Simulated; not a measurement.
`F/C=C(\F)CF` → `FC=C(F)F` + `[CH2]` (triplet) at 500 K and 1 bar (formal loss of a carbene).

Gas-phase electronic energies from the program, PBE0-D4/def2-TZVP geometries. CBS: MP2 limit from def2 TZ/QZ plus the TZ coupled-cluster correction, frozen cores. This one scheme is used for every species. Triplets are unrestricted, without spin–orbit coupling. Each species was taken in one conformer, which may not be the lowest.

```
          species  CCSD(T)/CBS energy (Eh)  H − E (kJ/mol)  S (J/(mol·K))
    `F/C=C(\F)CF`               -415.28050           192.5          379.2
       `FC=C(F)F`               -376.01861           108.1          332.1
`[CH2]` (triplet)                -39.09499            62.7          213.9
```

H − E and S are ideal-gas, rigid-rotor, harmonic terms from PBE0-D4/def2-TZVP, for one conformer and one mirror image of each species, with the whole ground term of open shells counted as degenerate. 1 Eh = 2625.50 kJ/mol, R = 8.31446 J/(mol·K).

**Question.** By hand: ΔE, ΔH, ΔS and ΔG.

**Answer.** ΔE = (-376.01861) + (-39.09499) − (-415.28050) = 0.16690 Eh = 438.2 kJ/mol. Δ(H − E) = 108.1 + 62.7 − 192.5 = -21.7, so ΔH = 416.5 kJ/mol. ΔS = 332.1 + 213.9 − 379.2 = 166.8 J/(mol·K). ΔG = 416.5 − 500 × (166.8)/1000 = 333.1 kJ/mol.

**Question.** By hand: the equilibrium constant, and the temperature at which ΔG would vanish if ΔH and ΔS stayed fixed.

**Answer.** log₁₀ K = −ΔG/(RT ln 10) = -34.8. ΔG = 0 at ΔH/ΔS = 2497 K.

The number of gas molecules changes by +1, which sets the sign of ΔS. A doubt of 5 kJ/mol in ΔE shifts log₁₀ K by 0.5 here. Other conformers and mirror images would add mixing entropy, several J/(mol·K) or more a flexible species. A triplet takes part, so the spin changes. These are equilibria of isolated gas molecules and say nothing of rates. Largest T1 diagnostic: 0.013 (customary marks: 0.02 for closed shells, 0.045 for open ones).

Wall times of runs on species here (3 to 9 atoms): PBE0-D4/def2-TZVP relaxation (3 runs), 2.4 to 21 s each; PBE0-D4/def2-TZVP vibrational analysis (3 runs), 1.9 s to 1.8 min each. They ran on 2 to 4 threads of AMD EPYC 7R13 or Arm Neoverse V1 (where recorded). Some hosts were shared with other jobs. The program was a development build.
